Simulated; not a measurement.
# Molecular dynamics of C2H4F2N2

Input:

```yaml
crystal:
  periodic: [false, false, false]
  atoms:
    - { symbol: F, position_ang: [0.630816, -2.069801, 0.312828] }
    - { symbol: C, position_ang: [0.698988, -0.774016, -0.192141] }
    - { symbol: F, position_ang: [1.832321, -0.666777, -0.993746] }
    - { symbol: "N", position_ang: [-0.611668, -0.260154, -0.920233] }
    - { symbol: C, position_ang: [-0.718027, 0.803441, 0.20338] }
    - { symbol: "N", position_ang: [0.561262, 0.327376, 0.939307] }
    - { symbol: H, position_ang: [-1.34936, -1.009288, -0.680045] }
    - { symbol: H, position_ang: [-1.623221, 0.709413, 0.849049] }
    - { symbol: H, position_ang: [-0.661595, 1.840467, -0.204543] }
    - { symbol: H, position_ang: [1.323585, 1.04804, 0.689144] }
magnetization:
  spin_polarized: true
basis:
  gaussian: { orbitals: STO-3G }
hamiltonian:
  xc: pbe
  dispersion: d4
md:
  timestep: 0.5
  n_steps: 233
  ensemble: nvt_nose_hoover
  temperature: 200.0
  initial_velocities: maxwell_boltzmann
  seed: 769859
  nose_hoover: { tau: 50.0, chain_length: 1 }
```

Launched with:

```bash
$ dft run input.yaml --threads 1 --pin off --max-ram 2048MiB --backend cpu --events-out ev --progress --plain --runs-dir out
```

It starts from a relaxed structure.

Output, in part (one step line in 4, the closing report, with atoms numbered from 0):

```
md step     0: t =     0.00 fs  T =   200.0 K  F+E_penalty+E_count = -10397.07128973 eV  E_kin = 0.206816 eV  conserved = -10396.86447373 eV  (26 SCF iters)
md step     4: t =     2.00 fs  T =   170.7 K  F+E_penalty+E_count = -10397.04071998 eV  E_kin = 0.176494 eV  conserved = -10396.86423445 eV  (22 SCF iters)
md step     8: t =     4.00 fs  T =   122.9 K  F+E_penalty+E_count = -10396.99112605 eV  E_kin = 0.127055 eV  conserved = -10396.86415643 eV  (22 SCF iters)
md step    12: t =     6.00 fs  T =    83.6 K  F+E_penalty+E_count = -10396.95017978 eV  E_kin = 0.086401 eV  conserved = -10396.86404498 eV  (22 SCF iters)
md step    16: t =     8.00 fs  T =    76.3 K  F+E_penalty+E_count = -10396.94240342 eV  E_kin = 0.078914 eV  conserved = -10396.86403641 eV  (22 SCF iters)
md step    20: t =    10.00 fs  T =    98.4 K  F+E_penalty+E_count = -10396.96496290 eV  E_kin = 0.101735 eV  conserved = -10396.86427483 eV  (21 SCF iters)
md step    24: t =    12.00 fs  T =   107.9 K  F+E_penalty+E_count = -10396.97392523 eV  E_kin = 0.111581 eV  conserved = -10396.86416408 eV  (22 SCF iters)
md step    28: t =    14.00 fs  T =   114.7 K  F+E_penalty+E_count = -10396.98008104 eV  E_kin = 0.118647 eV  conserved = -10396.86424975 eV  (22 SCF iters)
md step    32: t =    16.00 fs  T =   109.1 K  F+E_penalty+E_count = -10396.97306022 eV  E_kin = 0.112865 eV  conserved = -10396.86418344 eV  (22 SCF iters)
md step    36: t =    18.00 fs  T =   102.3 K  F+E_penalty+E_count = -10396.96465261 eV  E_kin = 0.105740 eV  conserved = -10396.86414146 eV  (22 SCF iters)
md step    40: t =    20.00 fs  T =    98.6 K  F+E_penalty+E_count = -10396.95961097 eV  E_kin = 0.101915 eV  conserved = -10396.86429379 eV  (23 SCF iters)
md step    44: t =    22.00 fs  T =    75.7 K  F+E_penalty+E_count = -10396.93449709 eV  E_kin = 0.078318 eV  conserved = -10396.86410650 eV  (22 SCF iters)
md step    48: t =    24.00 fs  T =    62.1 K  F+E_penalty+E_count = -10396.91928554 eV  E_kin = 0.064229 eV  conserved = -10396.86414581 eV  (27 SCF iters)
md step    52: t =    26.00 fs  T =    59.9 K  F+E_penalty+E_count = -10396.91570628 eV  E_kin = 0.061903 eV  conserved = -10396.86406223 eV  (21 SCF iters)
md step    56: t =    28.00 fs  T =    82.5 K  F+E_penalty+E_count = -10396.93763218 eV  E_kin = 0.085299 eV  conserved = -10396.86408794 eV  (21 SCF iters)
md step    60: t =    30.00 fs  T =   121.5 K  F+E_penalty+E_count = -10396.97568083 eV  E_kin = 0.125594 eV  conserved = -10396.86427944 eV  (22 SCF iters)
md step    64: t =    32.00 fs  T =   141.3 K  F+E_penalty+E_count = -10396.99273181 eV  E_kin = 0.146066 eV  conserved = -10396.86418151 eV  (22 SCF iters)
md step    68: t =    34.00 fs  T =   149.3 K  F+E_penalty+E_count = -10396.99730147 eV  E_kin = 0.154387 eV  conserved = -10396.86423541 eV  (22 SCF iters)
md step    72: t =    36.00 fs  T =   142.3 K  F+E_penalty+E_count = -10396.98600587 eV  E_kin = 0.147151 eV  conserved = -10396.86411339 eV  (23 SCF iters)
md step    76: t =    38.00 fs  T =   141.1 K  F+E_penalty+E_count = -10396.98087217 eV  E_kin = 0.145912 eV  conserved = -10396.86412478 eV  (22 SCF iters)
md step    80: t =    40.00 fs  T =   142.5 K  F+E_penalty+E_count = -10396.97830153 eV  E_kin = 0.147358 eV  conserved = -10396.86422482 eV  (23 SCF iters)
md step    84: t =    42.00 fs  T =   130.2 K  F+E_penalty+E_count = -10396.96132548 eV  E_kin = 0.134595 eV  conserved = -10396.86406973 eV  (22 SCF iters)
md step    88: t =    44.00 fs  T =   126.8 K  F+E_penalty+E_count = -10396.95392910 eV  E_kin = 0.131102 eV  conserved = -10396.86411151 eV  (23 SCF iters)
md step    92: t =    46.00 fs  T =   132.4 K  F+E_penalty+E_count = -10396.95557079 eV  E_kin = 0.136953 eV  conserved = -10396.86402862 eV  (22 SCF iters)
md step    96: t =    48.00 fs  T =   157.8 K  F+E_penalty+E_count = -10396.97713471 eV  E_kin = 0.163169 eV  conserved = -10396.86414629 eV  (23 SCF iters)
md step   100: t =    50.00 fs  T =   176.6 K  F+E_penalty+E_count = -10396.99096681 eV  E_kin = 0.182603 eV  conserved = -10396.86430270 eV  (22 SCF iters)
md step   104: t =    52.00 fs  T =   156.4 K  F+E_penalty+E_count = -10396.96412938 eV  E_kin = 0.161699 eV  conserved = -10396.86417297 eV  (23 SCF iters)
md step   108: t =    54.00 fs  T =   114.1 K  F+E_penalty+E_count = -10396.91562085 eV  E_kin = 0.118039 eV  conserved = -10396.86410923 eV  (22 SCF iters)
md step   112: t =    56.00 fs  T =    71.9 K  F+E_penalty+E_count = -10396.86836664 eV  E_kin = 0.074336 eV  conserved = -10396.86388484 eV  (23 SCF iters)
md step   116: t =    58.00 fs  T =    73.1 K  F+E_penalty+E_count = -10396.86702584 eV  E_kin = 0.075564 eV  conserved = -10396.86394831 eV  (22 SCF iters)
md step   120: t =    60.00 fs  T =   107.4 K  F+E_penalty+E_count = -10396.89902308 eV  E_kin = 0.111026 eV  conserved = -10396.86413153 eV  (21 SCF iters)
md step   124: t =    62.00 fs  T =   137.5 K  F+E_penalty+E_count = -10396.92501027 eV  E_kin = 0.142178 eV  conserved = -10396.86415972 eV  (22 SCF iters)
md step   128: t =    64.00 fs  T =   146.8 K  F+E_penalty+E_count = -10396.92848003 eV  E_kin = 0.151851 eV  conserved = -10396.86422583 eV  (22 SCF iters)
md step   132: t =    66.00 fs  T =   126.4 K  F+E_penalty+E_count = -10396.90104413 eV  E_kin = 0.130737 eV  conserved = -10396.86397008 eV  (22 SCF iters)
md step   136: t =    68.00 fs  T =   120.6 K  F+E_penalty+E_count = -10396.88955776 eV  E_kin = 0.124752 eV  conserved = -10396.86396194 eV  (23 SCF iters)
md step   140: t =    70.00 fs  T =   135.5 K  F+E_penalty+E_count = -10396.89906023 eV  E_kin = 0.140124 eV  conserved = -10396.86403745 eV  (22 SCF iters)
md step   144: t =    72.00 fs  T =   154.9 K  F+E_penalty+E_count = -10396.91226958 eV  E_kin = 0.160212 eV  conserved = -10396.86407066 eV  (22 SCF iters)
md step   148: t =    74.00 fs  T =   164.2 K  F+E_penalty+E_count = -10396.91407325 eV  E_kin = 0.169803 eV  conserved = -10396.86411357 eV  (23 SCF iters)
md step   152: t =    76.00 fs  T =   157.4 K  F+E_penalty+E_count = -10396.89897568 eV  E_kin = 0.162812 eV  conserved = -10396.86387638 eV  (23 SCF iters)
md step   156: t =    78.00 fs  T =   174.5 K  F+E_penalty+E_count = -10396.90856184 eV  E_kin = 0.180465 eV  conserved = -10396.86394639 eV  (22 SCF iters)
md step   160: t =    80.00 fs  T =   206.0 K  F+E_penalty+E_count = -10396.93162557 eV  E_kin = 0.213033 eV  conserved = -10396.86398349 eV  (23 SCF iters)
md step   164: t =    82.00 fs  T =   238.9 K  F+E_penalty+E_count = -10396.95462996 eV  E_kin = 0.247082 eV  conserved = -10396.86405566 eV  (28 SCF iters)
md step   168: t =    84.00 fs  T =   248.6 K  F+E_penalty+E_count = -10396.95250689 eV  E_kin = 0.257092 eV  conserved = -10396.86417684 eV  (27 SCF iters)
md step   172: t =    86.00 fs  T =   214.3 K  F+E_penalty+E_count = -10396.90535654 eV  E_kin = 0.221607 eV  conserved = -10396.86384411 eV  (23 SCF iters)
md step   176: t =    88.00 fs  T =   190.0 K  F+E_penalty+E_count = -10396.87061455 eV  E_kin = 0.196502 eV  conserved = -10396.86392199 eV  (22 SCF iters)
md step   180: t =    90.00 fs  T =   170.3 K  F+E_penalty+E_count = -10396.84136284 eV  E_kin = 0.176092 eV  conserved = -10396.86385431 eV  (22 SCF iters)
md step   184: t =    92.00 fs  T =   164.8 K  F+E_penalty+E_count = -10396.82755503 eV  E_kin = 0.170376 eV  conserved = -10396.86385573 eV  (22 SCF iters)
md step   188: t =    94.00 fs  T =   165.5 K  F+E_penalty+E_count = -10396.82018212 eV  E_kin = 0.171126 eV  conserved = -10396.86404224 eV  (23 SCF iters)
md step   192: t =    96.00 fs  T =   142.6 K  F+E_penalty+E_count = -10396.78840614 eV  E_kin = 0.147420 eV  conserved = -10396.86369468 eV  (22 SCF iters)
md step   196: t =    98.00 fs  T =   149.6 K  F+E_penalty+E_count = -10396.78850433 eV  E_kin = 0.154674 eV  conserved = -10396.86386615 eV  (22 SCF iters)
md step   200: t =   100.00 fs  T =   160.1 K  F+E_penalty+E_count = -10396.79124707 eV  E_kin = 0.165534 eV  conserved = -10396.86389524 eV  (28 SCF iters)
md step   204: t =   102.00 fs  T =   165.5 K  F+E_penalty+E_count = -10396.78821633 eV  E_kin = 0.171121 eV  conserved = -10396.86375300 eV  (23 SCF iters)
md step   208: t =   104.00 fs  T =   177.8 K  F+E_penalty+E_count = -10396.79198572 eV  E_kin = 0.183862 eV  conserved = -10396.86403404 eV  (22 SCF iters)
md step   212: t =   106.00 fs  T =   153.8 K  F+E_penalty+E_count = -10396.75780388 eV  E_kin = 0.159040 eV  conserved = -10396.86362990 eV  (23 SCF iters)
md step   216: t =   108.00 fs  T =   153.3 K  F+E_penalty+E_count = -10396.74918506 eV  E_kin = 0.158538 eV  conserved = -10396.86366641 eV  (23 SCF iters)
md step   220: t =   110.00 fs  T =   178.7 K  F+E_penalty+E_count = -10396.76643177 eV  E_kin = 0.184834 eV  conserved = -10396.86374167 eV  (23 SCF iters)
md step   224: t =   112.00 fs  T =   214.0 K  F+E_penalty+E_count = -10396.79198056 eV  E_kin = 0.221265 eV  conserved = -10396.86364672 eV  (23 SCF iters)
md step   228: t =   114.00 fs  T =   262.0 K  F+E_penalty+E_count = -10396.82869111 eV  E_kin = 0.270923 eV  conserved = -10396.86387838 eV  (23 SCF iters)
md step   232: t =   116.00 fs  T =   285.8 K  F+E_penalty+E_count = -10396.83813015 eV  E_kin = 0.295563 eV  conserved = -10396.86357795 eV  (22 SCF iters)
md step   233: t =   116.50 fs  T =   292.5 K  F+E_penalty+E_count = -10396.84117215 eV  E_kin = 0.302500 eV  conserved = -10396.86354079 eV  (29 SCF iters)
Total energy: -10396.84118951 eV, -382.0768664823 hartree
Atom 0 at     0.565582    -2.019865     0.328897 Å, force     0.001426     0.966268    -0.279408 eV/Å
Atom 1 at     0.748069    -0.725227    -0.240854 Å, force    -1.122200    -0.330113     0.760488 eV/Å
Atom 2 at     1.890098    -0.779096    -0.989052 Å, force     0.534838     0.342797    -0.472405 eV/Å
Atom 3 at    -0.575683    -0.163868    -0.962054 Å, force     0.373597    -0.718771     0.128216 eV/Å
Atom 4 at    -0.833001     0.674887     0.351148 Å, force     0.121459    -1.021674    -0.940814 eV/Å
Atom 5 at     0.620937     0.418879     0.872960 Å, force     0.136979     0.422190     0.377384 eV/Å
Atom 6 at    -1.186085    -1.053192    -0.850298 Å, force    -0.409219     0.258605    -0.230779 eV/Å
Atom 7 at    -1.663003     0.164997     0.949280 Å, force     0.888342     0.920255    -0.008167 eV/Å
Atom 8 at    -1.030732     1.745296     0.082777 Å, force    -0.265814    -0.274774     0.417058 eV/Å
Atom 9 at     1.165675     1.248299     0.403309 Å, force    -0.259408    -0.564783     0.248426 eV/Å
Dipole moment:    -0.131877     0.039295    -0.034234 e Å
```

The run went to its last step. The conserved energy stayed within 0.093 meV per atom of its start (net change 0.093 meV per atom), so the integration is sound. The mean temperature of the second half is 13 % below the set value. A run of 0.12 ps of so small a system gives no equilibrium averages. Limits of this set-up: minimal basis.

The same pairs are bonded in the first frame and the last. Pairs count as bonded within 1.25 times the sum of covalent radii (0.12 Å more for H–H).

Last frame:

```xyz
10
Properties=species:S:1:pos:R:3
F 0.566 -2.020 0.329
C 0.748 -0.725 -0.241
F 1.890 -0.779 -0.989
N -0.576 -0.164 -0.962
C -0.833 0.675 0.351
N 0.621 0.419 0.873
H -1.186 -1.053 -0.850
H -1.663 0.165 0.949
H -1.031 1.745 0.083
H 1.166 1.248 0.403
```

Time of the run: 9.3 min on 1 thread of Arm Neoverse V2, with other jobs on the host, peak memory 0.11 GiB.
